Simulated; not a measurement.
Born–Oppenheimer molecular dynamics of H₇NSi (9 atoms, charge 0, multiplicity 1). It starts at the highest image of a converged band. Of that band: Beside the main top the profile has a ripple of under 15 meV (maxima at images 4, 8), which may be a very shallow well or noise. Neighbouring images differ by up to 2.0 eV, so the band resolves the path poorly. A vibrational analysis at the climbing image gives one clearly imaginary mode, 1404i cm⁻¹: a first-order saddle point.

All numbers below come from RKS B3LYP-D4/def2-mTZVP.

| Property | Result |
| --- | --- |
| ensemble | NVE (velocity Verlet) |
| time step | 0.5 fs |
| steps asked | 200 |
| starting velocities drawn for | 100 K |
| seed | 9325 |

First frame:

```xyz
9
Properties=species:S:1:pos:R:3
Si -0.297 0.038 -0.117
H -0.012 -0.971 1.561
H 0.884 0.814 0.308
H -0.870 0.888 -1.224
H -0.112 -1.270 -0.774
N -1.815 0.169 1.002
H -2.678 -0.244 0.649
H -2.017 1.093 1.382
H -1.116 -0.520 1.667
```

Q: What does the run give?

A: The run went to its last step.

```json
{"steps done": "200", "time covered": "100 fs", "mean temperature over the second half": "2009 K", "spread of the potential energy over the second half": "5.2 meV per atom", "mean potential energy of the second half above the start": "-192.0 meV per atom"}
```

The conserved energy stayed within 0.13 meV per atom of its start (net change 0.01 meV per atom), so the integration is sound. The kinetic energy rose, since the run started high on the potential surface and went downhill. It ends in pieces (H3N + H4Si), so much of that is their flight and rotation, not heat. A run of 0.1 ps of so small a system gives no equilibrium averages. The orbitals stay closed-shell, which can raise the energy where a bond breaks towards radicals; this wasn't checked here.

Q: What happens to the structure?

A: Between its relaxed ends the band would form Si1–N6, H2–H9 and break Si1–H2, N6–H9. These pairs go: Si1–N6 1.89 → 5.80 Å, H2–H9 1.20 → 5.45 Å, Si1–H2 1.98 → 1.51 Å, N6–H9 1.19 → 1.02 Å. In the last frame they stand as before the step (other bonds may differ from the relaxed reactants and products). It ends as H3N + H4Si. Pairs count as bonded within 1.25 times the sum of covalent radii (0.12 Å more for H–H). Another seed would give other details.

Q: How do temperature and energy run in time?

A: 
| time (fs) | T (K) | potential energy less start (eV) | conserved less start (meV/atom) |
| --- | --- | --- | --- |
| 0 | 100 | 0.000 | 0.00 |
| 8 | 176 | -0.069 | 0.01 |
| 16 | 696 | -0.539 | -0.01 |
| 24 | 1108 | -0.913 | -0.12 |
| 32 | 1012 | -0.826 | -0.02 |
| 40 | 1454 | -1.225 | -0.04 |
| 48 | 1879 | -1.611 | -0.08 |
| 56 | 1986 | -1.707 | -0.03 |
| 64 | 2067 | -1.780 | -0.05 |
| 72 | 2006 | -1.725 | 0.00 |
| 80 | 1974 | -1.695 | 0.02 |
| 88 | 1987 | -1.708 | -0.02 |
| 96 | 1941 | -1.665 | 0.04 |

Run time: 6.6 min on 1 thread of Intel(R) Xeon(R) Platinum 8175M CPU @ 2.50GHz (Skylake/Cascade Lake) (shared host), peak memory 0.13 GiB.
